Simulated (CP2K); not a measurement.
# C4H6ClF (SMILES C=C(C)C(F)Cl) at AM1

Aim: the vertical singlet–triplet gap of C4H6ClF at AM1, from 2 runs. 

Program for the calculation: CP2K 2026.2.

2 further runs of the same task are left out: 2 set aside as unsound or not needed.

### 1 The molecule

C4H6ClF has 12 atoms, charge 0, and is taken as a singlet. SMILES: `C=C(C)C(F)Cl`. The shape comes from a force field and isn't a relaxed structure. This is one conformer, not always the lowest.

Bond lengths: C1–C2 1.344 Å, C2–C3 1.474 Å, C2–C4 1.519 Å, C4–F5 1.428 Å, C4–Cl6 1.718 Å, C1–H7 1.037 Å, C1–H8 1.120 Å, C3–H9 1.118 Å, C3–H10 1.107 Å, C3–H11 1.118 Å, C4–H12 1.115 Å. Some angles: C1–C2–C3 118.6°, C1–C2–C4 127.3°, C3–C2–C4 114.1°, C2–C4–F5 107.5°, C2–C4–Cl6 114.3°, F5–C4–Cl6 108.3°, C2–C1–H7 124.8°, C2–C1–H8 115.7°, C2–C3–H9 113.4°, C2–C3–H10 114.7°.

### 2 Energy and forces at AM1

mol.inp

```
&GLOBAL
   PROJECT mol
   RUN_TYPE ENERGY_FORCE
   PRINT_LEVEL MEDIUM
&END

&FORCE_EVAL
   METHOD Quickstep
   &DFT
      CHARGE 0
      MULTIPLICITY 1
      &QS
         METHOD AM1
         EPS_DEFAULT 1.0E-10
         &SE
            &COULOMB
               CUTOFF [angstrom] 50
               RC_RANGE [angstrom] 0
            &END
            &EXCHANGE
               CUTOFF [angstrom] 50
               RC_RANGE [angstrom] 0
            &END
         &END
      &END
      &POISSON
         PERIODIC NONE
         POISSON_SOLVER ANALYTIC
      &END
      &SCF
         SCF_GUESS ATOMIC
         EPS_SCF 1.0E-06
         MAX_SCF 150
         ADDED_MOS 8
         &DIAGONALIZATION
            ALGORITHM STANDARD
         &END
         &MIXING
            METHOD DIRECT_P_MIXING
            ALPHA 0.4
         &END
      &END
      &PRINT
         &MOMENTS
            PERIODIC F
            REFERENCE COM
            MAX_MOMENT 1
         &END
         &MO ON
            ENERGIES T
            OCCUPATION_NUMBERS T
            NDIGITS 6
            &EACH
               QS_SCF 0
            &END
            ADD_LAST NUMERIC
         &END
         &HIRSHFELD OFF
         &END
      &END
   &END
   &SUBSYS
      &CELL
         ABC [angstrom] 13.4 14.1 13.4
         PERIODIC NONE
      &END
      &COORD
         UNIT bohr
         C     -1.5628035    -2.2875135    -1.0933955
         C     -0.2647506    -0.3356154    -0.1133836
         C      1.5367253    -0.8369597     1.9511422
         C     -0.3683076     2.4114795    -0.9373042
         F     -2.5970506     2.7315991    -2.4231958
         Cl     2.1814998     3.3761847    -2.6989069
         H     -1.4212630    -4.1441694    -0.4828250
         H     -2.9424925    -1.7992082    -2.6225619
         H      3.5315202    -0.3458199     1.4598134
         H      1.5911494    -2.8243847     2.6015860
         H      1.1160722     0.2978208     3.6825093
         H     -0.6547901     3.6526516     0.7409616
      &END
      &TOPOLOGY
         &CENTER_COORDINATES
         &END
      &END
   &END
   &PRINT
      &FORCES ON
      &END
   &END
&END
```

The run is started by

```sh
OMP_NUM_THREADS=1 cp2k.psmp -i mol.inp > mol.out 2>&1
```

The program printed:

```text
CP2K| version string:                                       CP2K version 2026.2
[...]
 GLOBAL| Method name                                                        CP2K
[...]
 GLOBAL| Run type                                                   ENERGY_FORCE
[...]
                             - Atoms:                                         12
[...]
                             - Spherical basis functions:                     30
[...]
 Number of electrons:                                                         36
[...]
     1 P_Mix/Diag. 0.40E+00    0.0     0.81079546       -45.0537640693 -4.51E+01
[...]
    18 DIIS/Diag.  0.86E-07    0.0     0.00000015       -53.4045966477 -2.03E-12
  *** SCF run converged in    18 steps ***
  Core-core repulsion energy [eV]:                           3111.04654904621475
  Core Hamiltonian energy [eV]:                             -2334.60588378101147
  Two-electron integral energy [eV]:                        -4459.30728869830818
  Electronic energy [eV]:                                   -4564.25952813016556
  Total energy [eV]:                                        -1453.21297908395104
  Atomic reference energy [eV]:                              1451.40512817226727
  Heat of formation [kcal/mol]:                               -41.69003572491943
[...]
 SE_DIPOLE| Moment [Debye]         -0.36555318       0.94375732      -1.70140932
 SE_DIPOLE| Derivative [a.u.]       0.00000000       0.00000000       0.00000000
 ENERGY| Total FORCE_EVAL ( QS ) energy [hartree]            -53.404596647656817
 FORCES| Atomic forces [hartree/bohr]
 FORCES|   Atom     x               y               z               |f|
 FORCES|      1 -1.43633391E-02  7.00151007E-02 -2.64227167E-02   7.62009173E-02
 FORCES|      2  1.70289382E-02 -1.11848411E-02  4.46607088E-03   2.08574014E-02
 FORCES|      3  1.43853266E-02  9.43833778E-03  1.59858693E-02   2.34854818E-02
 FORCES|      4 -7.26080951E-02 -2.61524699E-02 -1.64646398E-02   7.89111622E-02
 FORCES|      5  2.08851355E-02  1.44463495E-03  1.68986597E-02   2.69042850E-02
 FORCES|      6  2.84973601E-02  5.95603484E-03 -8.40197308E-03   3.03012712E-02
 FORCES|      7  2.96002992E-03 -4.08780484E-02  1.31022945E-02   4.30284411E-02
 FORCES|      8  5.37473241E-03 -1.03764937E-02  5.09786230E-03   1.27494145E-02
 FORCES|      9  8.51568150E-04  2.12338788E-03 -7.33717775E-03   7.68557882E-03
 FORCES|     10 -4.68159554E-03 -9.75768004E-03 -3.00779328E-03   1.12328303E-02
 FORCES|     11 -5.59434546E-03  4.37242483E-03  2.68145300E-04   7.10539949E-03
 FORCES|     12  7.26428433E-03  4.99961220E-03  5.81539865E-03   1.05633712E-02
 FORCES| Sum    -3.67761377E-16  6.66133815E-16  4.85722573E-16
[...]
```

Wall time 0.26 s (1 thread of Arm Neoverse V1, shared host).

### 3 The triplet, same level

qs.inp

```
&GLOBAL
    PROJECT_NAME qs
    RUN_TYPE ENERGY_FORCE
    PRINT_LEVEL MEDIUM
&END GLOBAL

&FORCE_EVAL
    METHOD QUICKSTEP
    &DFT
        MULTIPLICITY 3
        SPIN_POLARIZED T
        &QS
            METHOD AM1
            EPS_DEFAULT 1.0E-10
            &SE
                &COULOMB
                    CUTOFF [angstrom] 50
                    RC_RANGE [angstrom] 0
                &END COULOMB
                &EXCHANGE
                    CUTOFF [angstrom] 50
                    RC_RANGE [angstrom] 0
                &END EXCHANGE
            &END SE
        &END QS
        &POISSON
            PERIODIC NONE
            POISSON_SOLVER ANALYTIC
        &END POISSON
        &SCF
            SCF_GUESS ATOMIC
            EPS_SCF 1.0E-06
            MAX_SCF 150
            ADDED_MOS 2
            &DIAGONALIZATION
                ALGORITHM STANDARD
            &END DIAGONALIZATION
            &MIXING
                METHOD DIRECT_P_MIXING
                ALPHA 0.4
            &END MIXING
        &END SCF
        &PRINT
            &MOMENTS
                PERIODIC F
                REFERENCE COM
                MAX_MOMENT 1
            &END MOMENTS
            &MO ON
                ENERGIES T
                OCCUPATION_NUMBERS T
                NDIGITS 6
                &EACH
                    QS_SCF 0
                &END EACH
                ADD_LAST NUMERIC
            &END MO
            &HIRSHFELD OFF
            &END HIRSHFELD
        &END PRINT
    &END DFT
    &SUBSYS
        &CELL
            ABC 13.4 14.1 13.4
            PERIODIC NONE
        &END CELL
        &COORD
            UNIT bohr
            C     -1.5628035    -2.2875135    -1.0933955
            C     -0.2647506    -0.3356154    -0.1133836
            C      1.5367253    -0.8369597     1.9511422
            C     -0.3683076     2.4114795    -0.9373042
            F     -2.5970506     2.7315991    -2.4231958
            Cl     2.1814998     3.3761847    -2.6989069
            H     -1.4212630    -4.1441694    -0.4828250
            H     -2.9424925    -1.7992082    -2.6225619
            H      3.5315202    -0.3458199     1.4598134
            H      1.5911494    -2.8243847     2.6015860
            H      1.1160722     0.2978208     3.6825093
            H     -0.6547901     3.6526516     0.7409616
        &END COORD
        &TOPOLOGY
            &CENTER_COORDINATES
            &END CENTER_COORDINATES
        &END TOPOLOGY
    &END SUBSYS
    &PRINT
        &FORCES ON
        &END FORCES
    &END PRINT
&END FORCE_EVAL
```

The run is started by

```sh
OMP_NUM_THREADS=1 cp2k.psmp -i qs.inp -o qs.out
```

The program printed:

```text
CP2K| version string:                                       CP2K version 2026.2
[...]
 GLOBAL| Method name                                                        CP2K
[...]
 GLOBAL| Run type                                                   ENERGY_FORCE
[...]
                             - Atoms:                                         12
[...]
                             - Spherical basis functions:                     30
[...]
 Number of electrons:                                                         19
[...]
     1 P_Mix/Diag. 0.40E+00    0.0     0.40933809       -45.0537640693 -4.51E+01
[...]
    21 DIIS/Diag.  0.21E-06    0.0     0.00000089       -53.3225924965 -3.56E-11
  *** SCF run converged in    21 steps ***
  Core-core repulsion energy [eV]:                           3111.04654904621475
  Core Hamiltonian energy [eV]:                             -2331.97763789207056
  Two-electron integral energy [eV]:                        -4460.10088760874260
  Electronic energy [eV]:                                   -4562.02808169644140
  Total energy [eV]:                                        -1450.98153265022711
  Atomic reference energy [eV]:                              1451.40512817226727
  Heat of formation [kcal/mol]:                                 9.76834557132877
[...]
 SE_DIPOLE| Moment [Debye]         -0.68738859       0.70150343      -1.98429659
 SE_DIPOLE| Derivative [a.u.]       0.00000000       0.00000000       0.00000000
 ENERGY| Total FORCE_EVAL ( QS ) energy [hartree]            -53.322592496548893
 FORCES| Atomic forces [hartree/bohr]
 FORCES|   Atom     x               y               z               |f|
 FORCES|      1 -9.57830641E-02 -5.59320233E-02 -8.97356170E-02   1.42671888E-01
 FORCES|      2  1.05011021E-01  1.20137577E-01  7.69047969E-02   1.77129048E-01
 FORCES|      3  5.28168645E-03  7.12525546E-03  7.35113225E-03   1.15197492E-02
 FORCES|      4 -7.25380025E-02 -3.20114203E-02 -1.77395951E-02   8.12476835E-02
 FORCES|      5  2.11838853E-02  1.34331836E-03  1.72939885E-02   2.73796190E-02
 FORCES|      6  2.95287801E-02  6.32579534E-03 -8.87295524E-03   3.14752899E-02
 FORCES|      7  4.38534236E-03 -4.06252894E-02  1.24232940E-02   4.27081210E-02
 FORCES|      8  4.51693710E-03 -9.62095130E-03  6.53155915E-03   1.24750427E-02
 FORCES|      9  1.49248112E-03  3.07743940E-03 -7.78116696E-03   8.49968778E-03
 FORCES|     10 -4.63438931E-03 -9.86522402E-03 -2.96297817E-03   1.12951073E-02
 FORCES|     11 -5.64768462E-03  5.46715655E-03  4.13340632E-04   7.87127644E-03
 FORCES|     12  7.20300716E-03  4.57836653E-03  6.17420105E-03   1.05340168E-02
 FORCES| Sum    -2.13717932E-15 -1.66533454E-16 -8.32667268E-17
[...]
```

Wall time 0.3 s (1 thread of Arm Neoverse V1, shared host).

### 4 Summary of results

At AM1:

| quantity | value |
| --- | --- |
| singlet: total energy | -53.40460 Eh |
| singlet: dipole moment | 1.98 D |
| singlet: HOMO energy | -10.30 eV |
| singlet: LUMO energy | 0.36 eV |
| singlet: HOMO–LUMO gap | 10.67 eV |
| singlet: heat of formation at this unrelaxed shape | -41.7 kcal/mol |
| singlet: largest force on an atom | 4.058 eV/Å |
| triplet: total energy | -53.32259 Eh |
| triplet: dipole moment | 2.21 D |
| triplet: HOMO energy (highest over α and β) | -8.19 eV |
| triplet: LUMO energy (lowest over α and β) | -1.67 eV |
| triplet: heat of formation at this unrelaxed shape | 9.8 kcal/mol |
| triplet: largest force on an atom | 9.108 eV/Å |
| vertical energy of the triplet above the singlet | 2.231 eV |

In words: At this shape the triplet lies 2.23 eV (51 kcal/mol) above the singlet. The largest force (singlet) is 4.06 eV/Å: the shape isn't a stationary point for this species at this level.
